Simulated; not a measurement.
Input for the program: U-CCSD(T)/cc-pVTZ on C3H6 (SMILES C=CC), a point of a bond scan (R = 1.641 Å).

Input:
```yaml
crystal:
  periodic: [false, false, false]
  atoms:
    - {symbol: C, position_ang: [1.24573912, 0.07050533, -0.34899722]}
    - {symbol: C, position_ang: [0.18042594, -0.14572451, 0.41167874]}
    - {symbol: C, position_ang: [-1.23906638, 0.05241166, -0.01610305]}
    - {symbol: H, position_ang: [1.15026196, 0.41909480, -1.37155514]}
    - {symbol: H, position_ang: [2.25010918, -0.09216646, 0.02031564]}
    - {symbol: H, position_ang: [0.32690939, -0.49504454, 1.43066972]}
    - {symbol: H, position_ang: [-1.99534163, 1.14660924, 0.94477249]}
    - {symbol: H, position_ang: [-1.30037968, 0.40264128, -1.04736228]}
    - {symbol: H, position_ang: [-1.80624305, -0.87955666, 0.06398058]}
basis:
  gaussian:
    orbitals: cc-pVTZ
correlation: {method: ccsd_t, electrons: outside_noble_gas}
scf: {omitted_lower_state_checks: [cluster_reference]}
magnetization: {spin_polarized: true, initial_magnetization: 0}
```

The log:

```
WARN dft: RAYON_NUM_THREADS=2 ignored (pool sized by the plan → 2); use --threads N
Functional definition: HF
these checks for a lower state are left out or cut short: cluster_reference
integrals: 0.90 GiB planned
972 factors; integrals over basis functions are off by at most 1.1e-3 eV
mean field: 0.52 GiB planned
mean field evaluation 1: about -3182.0483 eV, gradient 2.0e1 eV
mean field evaluation 2: about -3182.0494 eV, gradient 2.0e1 eV
mean field evaluation 4: about -3184.6276 eV, gradient 2.1e0 eV
mean field evaluation 8: about -3184.6681 eV, gradient 2.8e-4 eV
mean field evaluation 16: about -3184.6793 eV, gradient 8.4e-3 eV
mean field evaluation 32: about -3184.6001 eV, gradient 7.6e-1 eV
mean field -3184.67935799 eV, -117.0348077529 hartree, gradient 3.2e-6 eV, S^2 0.151414; 5 other end points of the search recorded, 0 dependent functions left out
3 core orbitals not correlated
reference -3184.67935799 eV, -117.0348077529 hartree; 9, 9 occupied and 162, 162 virtual orbitals, 972 factors
second order -13.75211509 eV of doubles, -0.00000000 eV of singles
coupled cluster: 3.94 GiB planned
cycle   1  -14.30282224 eV  change   -5.5e-1 eV  update   9.8e-2
cycle   2  -14.78873966 eV  change   -4.9e-1 eV  update   4.5e-2
cycle   3  -14.95142588 eV  change   -1.6e-1 eV  update   3.1e-2
cycle   4  -14.97668519 eV  change   -2.5e-2 eV  update   1.7e-2
cycle   5  -14.98859127 eV  change   -1.2e-2 eV  update   7.0e-3
cycle   6  -14.99135054 eV  change   -2.8e-3 eV  update   2.5e-3
cycle   7  -14.99161012 eV  change   -2.6e-4 eV  update   7.8e-4
cycle   8  -14.99177818 eV  change   -1.7e-4 eV  update   2.9e-4
cycle   9  -14.99173663 eV  change    4.2e-5 eV  update   1.3e-4
cycle  10  -14.99171164 eV  change    2.5e-5 eV  update   5.5e-5
cycle  11  -14.99174178 eV  change   -3.0e-5 eV  update   2.5e-5
cycle  12  -14.99173826 eV  change    3.5e-6 eV  update   1.2e-5
coupled cluster: 3.96 GiB planned
perturbative correction -0.66615883 eV, -0.0244808855 hartree
Total energy: -3200.33725508 eV, -117.6102248578 hartree
Checks for a lower state left out: cluster_reference
```

The calculation finished and met its thresholds. Its determinant has ⟨S²⟩ = 0.15, a mixture of spin states.

Cost: about 4 core-minutes (a rough figure).
